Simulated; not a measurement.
Compare A (`C=CC1(C)CO1`) with its isomer B (`C#CC(C)OC`).

Isolated molecules relaxed with PBE0-D4/def2-TZVP; ΔE leaves out vibrations. CCSD(T)/CBS adds triple-zeta CCSD(T) − MP2 to the extrapolated MP2 energy (def2 sets, frozen cores). Functionals use def2-TZVPP. B3LYP here is the variant with VWN-RPA as its local correlation; programs differ in this. Each species was taken in one conformer, which may not be the lowest.

Task: Which isomer does CCSD(T)/CBS put lower? Give the gap. (An estimate is asked.)

Result: the program gave: A, by 52.3 kJ/mol.

Task: Give E(B) − E(A) in kJ/mol with ωB97M-V, PBE-D4, HF/def2-TZVPP, r2SCAN-D4, CCSD(T)/def2-TZVPP, B3LYP, MP2/def2-TZVPP. (Best estimate.)

Result: Computed: ωB97M-V 58.2, PBE-D4 72.3, HF/def2-TZVPP 36.5, r2SCAN-D4 67.4, CCSD(T)/def2-TZVPP 52.9, B3LYP 49.7, MP2/def2-TZVPP 50.6. None reverses the order clearly.

Largest T1 diagnostic: 0.011.

In def2-TZVPP, CCSD(T) changes the Hartree–Fock value by +16.3 kJ/mol (the triples alone add +1.9 kJ/mol) and MP2 changes it by +14.0 kJ/mol.

Wall-clock times of runs on species here (14 atoms): PBE-D4/def2-TZVPP single point (2 runs), 2.6 to 3.3 s each; CCSD(T)/def2-TZVPP single point (2 runs), 7.9 to 19 min each. They ran on 4 threads of Arm Neoverse V1 or Intel Xeon Platinum 8375C. The hosts were shared, so the times are rough. The program was a development build.
